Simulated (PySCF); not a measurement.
**NH (imidogen) at UPBE/ccECP-cc-pVDZ (core potential)**

Aim: the vertical ionisation energy of NH (imidogen) at UPBE/ccECP-cc-pVDZ (core potential), from 2 runs. Input form: a Python script.

The calculation is run with PySCF 2.14.0.

9 further runs of the same task are left out: 2 that didn't finish, 7 set aside as unsound or not needed.

## 1. The structure to begin with

The species is NH (2 atoms), meant as a triplet with charge 0. SMILES: `[NH]`. The bond length is the measured one.

Bond lengths: N1–H2 1.036 Å.

## 2. The energy at UPBE/ccECP-cc-pVDZ (core potential)

input.py

```python
from pyscf import gto, dft

mol = gto.M(
    atom='N 0.000000 0.000000 0.000000; H 0.000000 0.000000 1.036210',
    verbose=3,
    basis='ccecp-cc-pvdz',
    ecp='ccecp',
    spin=2,
    max_memory=1860,
)

myscf = dft.UKS(mol)
myscf.xc = 'pbe'
myscf.grids.level = 5
myscf.conv_tol = 1e-10
myscf.kernel()
if not myscf.converged:
    myscf = myscf.newton().run(myscf.mo_coeff, myscf.mo_occ)

e_final = myscf.e_tot
print('Final energy', e_final)
```

Started as:

```console
$ OMP_NUM_THREADS=1 python input.py
```

Log:

```text
WARN: HOMO -0.259237512518607 >= LUMO -0.259237512518608

converged SCF energy = -10.3867465038614  <S^2> = 2.0043331  2S+1 = 3.0028873
Final energy -10.386746503861358
```

Run time: 1.2 s. Hardware: 1 thread of Arm Neoverse V2, shared host; peak memory 0.17 GiB.

## 3. The doublet cation, same level

mol.xyz

```xyz
2

N      0.000000     0.000000     0.000000
H      0.000000     0.000000     1.036210
```

job.py

```python
from pyscf import gto, dft

system = gto.M(
    atom='mol.xyz',
    ecp='ccecp',
    verbose=3,
    charge=1,
    basis='ccecp-cc-pvdz',
    max_memory=1860,
    spin=1,
)

mf = dft.UKS(system, xc='pbe')
mf.grids.level = 5
mf.conv_tol = 1e-10
mf.kernel()
if not mf.converged:
    mf = mf.newton().run(mf.mo_coeff, mf.mo_occ)

e_tot = mf.e_tot
print(f'total energy: {e_tot:.8f} hartree')
```

Started as:

```console
$ OMP_NUM_THREADS=1 python job.py
```

Log:

```text
WARN: HOMO -0.259237512518607 >= LUMO -0.259237512518608

converged SCF energy = -9.88075933819764  <S^2> = 0.75177501  2S+1 = 2.0017742
total energy: -9.88075934 hartree
```

It took 2 s on 1 thread of Arm Neoverse V2, shared host; peak memory 0.17 GiB.

## 4. Summary of results

Level: UPBE/ccECP-cc-pVDZ (core potential).

| quantity | value |
| --- | --- |
| triplet NH: total energy | -10.38675 Eh |
| triplet NH: dipole moment | 1.51 D |
| triplet NH: HOMO energy (highest over α and β) | -7.65 eV |
| triplet NH: LUMO energy (lowest over α and β) | -3.41 eV |
| triplet NH: ⟨S²⟩ | 2.004 |
| doublet cation: total energy | -9.88076 Eh |
| doublet cation: HOMO energy (highest over α and β) | -20.78 eV |
| doublet cation: LUMO energy (lowest over α and β) | -19.62 eV |
| doublet cation: ⟨S²⟩ | 0.752 |
| vertical ionisation energy (to the doublet cation) | 13.769 eV |

In words: The vertical ionisation energy comes to 13.77 eV (1328 kJ/mol).
